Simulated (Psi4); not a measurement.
**C2H2FO− (SMILES [O-]/C=C/F) at 3 levels**

We compute a comparison of 3 runs (B3LYP/6-311+G**, CAM-B3LYP/6-311+G**, M06-L/6-311+G**) of C2H2FO−. The job is set up through a QCSchema input.

The results are computed with Psi4 1.11.

**1. The molecule**

C2H2FO−: 6 atoms, total charge -1, spin state singlet. As SMILES, `[O-]/C=C/F`. The C3–F4 distance was set to 3.104 Å, away from the relaxed value. At this shape the atoms don't form one bonded unit as the SMILES string has it.

Bond lengths: O1–C2 1.263 Å, C2–C3 1.348 Å, C2–H5 1.124 Å, C3–H6 1.078 Å. Angles: O1–C2–C3 127.9°, O1–C2–H5 118.4°, C3–C2–H5 113.7°, C2–C3–H6 128.2°.

**2. The energy at B3LYP/6-311+G(d,p) (run 1)**

input.json reads:

```json
{
  "schema_name": "qcschema_input",
  "schema_version": 1,
  "molecule": {
    "schema_name": "qcschema_molecule",
    "schema_version": 2,
    "symbols": ["O", "C", "C", "F", "H", "H"],
    "geometry": [5.71399134, 3.03664626, 0.57354511, 3.64872855, 1.91533947, 0.1609612, 1.88654005, 1.20495363, 1.85886123, -2.99544267, -1.54175196, 0.1179945, 3.15135264, 1.41715097, -1.84330122, 1.90933014, 1.45864936, 3.87977214],
    "molecular_charge": -1,
    "molecular_multiplicity": 1,
    "fix_symmetry": "c1"
  },
  "driver": "energy",
  "model": {
    "method": "b3lyp",
    "basis": "6-311+G**"
  },
  "keywords": {
    "puream": true,
    "e_convergence": 1e-09,
    "d_convergence": 1e-08,
    "scf_type": "pk",
    "dft_radial_points": 99,
    "dft_spherical_points": 590,
    "scf_properties": ["MULLIKEN_CHARGES", "DIPOLE", "MAYER_INDICES"]
  }
}
```

Command:

```bash
psi4 --qcschema input.json -n 1 --memory 1600MB
```

stdout:

```text
[...]
  Running in c1 symmetry.
[...]
  Nuclear repulsion =   83.877979978795580
[...]
  Multiplicity = 1
[...]
  Nalpha       = 16
  Nbeta        = 16
[...]
    Number of basis functions: 100
[...]
   @RKS iter   1:  -251.99446282160412   -5.89474e-01   9.96114e-03 ADIIS/DIIS
[...]
   @RKS iter  17:  -252.41714091763507   -1.90710e-11   3.01403e-09 DIIS
[...]
  @RKS Final Energy:  -252.41714091763507
   => Energetics <=
    Nuclear Repulsion Energy =             83.8779799787955795
    One-Electron Energy =                -519.6098548535342161
    Two-Electron Energy =                 208.1476519160425198
    DFT Exchange-Correlation Energy =     -24.8329179589389462
    Empirical Dispersion Energy =           0.0000000000000000
    VV10 Nonlocal Energy =                  0.0000000000000000
    Total Energy =                       -252.4171409176350664
[...]
 Multipole Moments:
 ------------------------------------------------------------------------------------
     Multipole            Electronic (a.u.)      Nuclear  (a.u.)        Total (a.u.)
 ------------------------------------------------------------------------------------
 L = 1.  Multiply by 2.5417464519 to convert [e a0] to [Debye]
 Dipole X            :         -1.6880338            3.1593872            1.4713534
 Dipole Y            :         -0.9117548            1.7197646            0.8080098
 Dipole Z            :         -0.2805810            0.6465759            0.3659949
 Magnitude           :                                                    1.7180550
[...]
```

The result, in JSON:

```text
{
 "driver": "energy",
 "model": {
  "method": "b3lyp",
  "basis": "6-311+G**"
 },
 "success": true,
 "return_result": -252.41714091763507,
 "properties": {
  "calcinfo_nbasis": 100,
  "calcinfo_nmo": 100,
  "calcinfo_nalpha": 16,
  "calcinfo_nbeta": 16,
  "calcinfo_natom": 6,
  "nuclear_repulsion_energy": 83.87797997879558,
  "return_energy": -252.41714091763507,
  "scf_one_electron_energy": -519.6098548535342,
  "scf_two_electron_energy": 208.14765191604252,
  "scf_xc_energy": -24.832917958938946,
  "scf_dipole_moment": [1.471353375847161, 0.808009839317364, 0.365994908906852],
  "scf_total_energy": -252.41714091763507,
  "scf_iterations": 17
 }
}
```

Wall time 25 s (1 thread of Intel Xeon Platinum 8259CL at 2.50GHz (Skylake/Cascade Lake), shared host); peak memory 0.79 GiB.

**3. The energy at CAM-B3LYP/6-311+G(d,p) (run 2)**

input.json reads:

```json
{
 "schema_name": "qcschema_input",
 "schema_version": 1,
 "molecule": {
  "schema_name": "qcschema_molecule",
  "schema_version": 2,
  "symbols": ["O", "C", "C", "F", "H", "H"],
  "geometry": [5.71399134, 3.03664626, 0.57354511, 3.64872855, 1.91533947, 0.1609612, 1.88654005, 1.20495363, 1.85886123, -2.99544267, -1.54175196, 0.1179945, 3.15135264, 1.41715097, -1.84330122, 1.90933014, 1.45864936, 3.87977214],
  "molecular_charge": -1,
  "molecular_multiplicity": 1,
  "fix_symmetry": "c1"
 },
 "driver": "energy",
 "model": {
  "method": "cam-b3lyp",
  "basis": "6-311+G**"
 },
 "keywords": {
  "reference": "rks",
  "puream": true,
  "e_convergence": 1e-09,
  "d_convergence": 1e-08,
  "scf_type": "pk",
  "dft_radial_points": 99,
  "dft_spherical_points": 590
 }
}
```

Command:

```bash
psi4 --qcschema input.json -n 1 --memory 1600MB
```

stdout:

```text
[...]
  Running in c1 symmetry.
[...]
  Nuclear repulsion =   83.877979978795580
[...]
  Multiplicity = 1
[...]
  Nalpha       = 16
  Nbeta        = 16
[...]
    Number of basis functions: 100
[...]
   @RKS iter   1:  -251.93568824798609   -8.25178e-01   9.51431e-03 ADIIS/DIIS
[...]
   @RKS iter  19:  -252.30857384576962   -3.45608e-11   6.51019e-09 DIIS
[...]
  @RKS Final Energy:  -252.30857384576962
   => Energetics <=
    Nuclear Repulsion Energy =             83.8779799787955795
    One-Electron Energy =                -519.5420415976788036
    Two-Electron Energy =                 205.8628156857021168
    DFT Exchange-Correlation Energy =     -22.5073279125885009
    Empirical Dispersion Energy =           0.0000000000000000
    VV10 Nonlocal Energy =                  0.0000000000000000
    Total Energy =                       -252.3085738457696152
[...]
 Multipole Moments:
 ------------------------------------------------------------------------------------
     Multipole            Electronic (a.u.)      Nuclear  (a.u.)        Total (a.u.)
 ------------------------------------------------------------------------------------
 L = 1.  Multiply by 2.5417464519 to convert [e a0] to [Debye]
 Dipole X            :         -1.5053152            3.1593872            1.6540720
 Dipole Y            :         -0.8068070            1.7197646            0.9129576
 Dipole Z            :         -0.1971101            0.6465759            0.4494657
 Magnitude           :                                                    1.9420261
[...]
```

The result, in JSON:

```text
{
 "driver": "energy",
 "model": {
  "method": "cam-b3lyp",
  "basis": "6-311+G**"
 },
 "success": true,
 "return_result": -252.30857384576962,
 "properties": {
  "calcinfo_nbasis": 100,
  "calcinfo_nmo": 100,
  "calcinfo_nalpha": 16,
  "calcinfo_nbeta": 16,
  "calcinfo_natom": 6,
  "nuclear_repulsion_energy": 83.87797997879558,
  "return_energy": -252.30857384576962,
  "scf_one_electron_energy": -519.5420415976788,
  "scf_two_electron_energy": 205.86281568570212,
  "scf_xc_energy": -22.5073279125885,
  "scf_dipole_moment": [1.6540720382428424, 0.9129576175670613, 0.449465719521311],
  "scf_total_energy": -252.30857384576962,
  "scf_iterations": 19
 }
}
```

Wall time 34 s (1 thread of Intel Xeon Platinum 8259CL at 2.50GHz (Skylake/Cascade Lake), shared host); peak memory 0.89 GiB.

**4. Energy and forces at M06-L/6-311+G(d,p) (run 3)**

c2h2fo.json reads:

```json
{
 "schema_name": "qcschema_input",
 "schema_version": 1,
 "molecule": {
  "schema_name": "qcschema_molecule",
  "schema_version": 2,
  "symbols": ["O", "C", "C", "F", "H", "H"],
  "geometry": [5.71399134, 3.03664626, 0.57354511, 3.64872855, 1.91533947, 0.1609612, 1.88654005, 1.20495363, 1.85886123, -2.99544267, -1.54175196, 0.1179945, 3.15135264, 1.41715097, -1.84330122, 1.90933014, 1.45864936, 3.87977214],
  "molecular_charge": -1,
  "molecular_multiplicity": 1,
  "fix_symmetry": "c1",
  "fix_com": true,
  "fix_orientation": true
 },
 "driver": "gradient",
 "model": {
  "method": "m06-l",
  "basis": "6-311+G**"
 },
 "keywords": {
  "puream": true,
  "e_convergence": 1e-09,
  "d_convergence": 1e-08,
  "scf_type": "pk",
  "dft_radial_points": 99,
  "dft_spherical_points": 590
 }
}
```

Command:

```bash
psi4 --qcschema c2h2fo.json -n 1 --memory 1600MB
```

stdout:

```text
[...]
  Running in c1 symmetry.
[...]
  Nuclear repulsion =   83.877979978795565
[...]
  Multiplicity = 1
[...]
  Nalpha       = 16
  Nbeta        = 16
[...]
    Number of basis functions: 100
[...]
   @RKS iter   1:  -251.98520311855356   -5.66791e-01   9.33606e-03 ADIIS/DIIS
[...]
   @RKS iter  17:  -252.37607897045908   -5.31202e-11   6.46199e-09 DIIS
[...]
  @RKS Final Energy:  -252.37607897045908
   => Energetics <=
    Nuclear Repulsion Energy =             83.8779799787955653
    One-Electron Energy =                -519.7248463116950461
    Two-Electron Energy =                 214.1420792262150030
    DFT Exchange-Correlation Energy =     -30.6712918637745950
    Empirical Dispersion Energy =           0.0000000000000000
    VV10 Nonlocal Energy =                  0.0000000000000000
    Total Energy =                       -252.3760789704590763
[...]
  -Total Gradient:
     Atom            X                  Y                   Z
    ------   -----------------  -----------------  -----------------
       1        0.002918916737    -0.001696507942    -0.026500694703
       2        0.020331830526     0.019093489372     0.070741027046
       3       -0.026687071724    -0.016848847203    -0.024291414630
       4       -0.013811564733    -0.007791984472    -0.005135911097
       5       -0.003616175479    -0.002493811345    -0.005282820165
       6        0.020865567154     0.009739030997    -0.009525029731
[...]
```

The result, in JSON:

```text
{
 "driver": "gradient",
 "model": {
  "method": "m06-l",
  "basis": "6-311+G**"
 },
 "success": true,
 "return_result": [0.0029189167369979008, -0.0016965079422750495, -0.026500694702668443, 0.020331830526276844, 0.019093489371825062, 0.07074102704640778, -0.02668707172361079, -0.0168488472032276, -0.02429141463049208, -0.013811564732877701, -0.007791984472342519, -0.005135911096712357, -0.003616175479117398, -0.002493811345356617, -0.005282820164719482, 0.020865567154321675, 0.009739030997488206, -0.009525029731198287],
 "properties": {
  "calcinfo_nbasis": 100,
  "calcinfo_nmo": 100,
  "calcinfo_nalpha": 16,
  "calcinfo_nbeta": 16,
  "calcinfo_natom": 6,
  "nuclear_repulsion_energy": 83.87797997879557,
  "return_energy": -252.37607897045908,
  "return_gradient": [0.0029189167369979008, -0.0016965079422750495, -0.026500694702668443, 0.020331830526276844, 0.019093489371825062, 0.07074102704640778, -0.02668707172361079, -0.0168488472032276, -0.02429141463049208, -0.013811564732877701, -0.007791984472342519, -0.005135911096712357, -0.003616175479117398, -0.002493811345356617, -0.005282820164719482, 0.020865567154321675, 0.009739030997488206, -0.009525029731198287],
  "scf_one_electron_energy": -519.724846311695,
  "scf_two_electron_energy": 214.142079226215,
  "scf_xc_energy": -30.671291863774595,
  "scf_dipole_moment": [-0.37049971238902657, -0.23071022600209545, -0.31294624268920046],
  "scf_total_energy": -252.37607897045908,
  "scf_total_gradient": [0.0029189167369979008, -0.0016965079422750495, -0.026500694702668443, 0.020331830526276844, 0.019093489371825062, 0.07074102704640778, -0.02668707172361079, -0.0168488472032276, -0.02429141463049208, -0.013811564732877701, -0.007791984472342519, -0.005135911096712357, -0.003616175479117398, -0.002493811345356617, -0.005282820164719482, 0.020865567154321675, 0.009739030997488206, -0.009525029731198287],
  "scf_iterations": 17
 }
}
```

It took 60 s on 1 thread of Intel Xeon Platinum 8259CL at 2.50GHz (Skylake/Cascade Lake), shared host; peak memory 0.79 GiB.

**5. The series**

| run | level | task | energy (Eh) | HOMO energy (eV) | LUMO energy (eV) | HOMO–LUMO gap (eV) | wall time |
| --- | --- | --- | --- | --- | --- | --- | --- |
| 1 | B3LYP/6-311+G** | energy | -252.417141 | -2.27 | -0.54 | 1.73 | 25 s |
| 2 | CAM-B3LYP/6-311+G** | energy | -252.308574 | -4.05 | 0.57 | 4.62 | 34 s |
| 3 | M06-L/6-311+G** | gradient | -252.376079 | -1.19 | -0.74 | 0.45 | 60 s |

**6. What came out**

| quantity | value |
| --- | --- |
| run 3: total energy | -252.37608 Eh |
| run 3: HOMO energy | -1.19 eV |
| run 3: LUMO energy | -0.74 eV |
| run 3: HOMO–LUMO gap | 0.45 eV |
| run 3: largest force on an atom | 3.910 eV/Å |

**Reading.** The HOMO–LUMO gap runs from 0.45 eV (M06-L/6-311+G**) to 4.62 eV (CAM-B3LYP/6-311+G**). Totals of different functionals can't be ranked against each other. All runs together took 2 min, the longest 60 s.
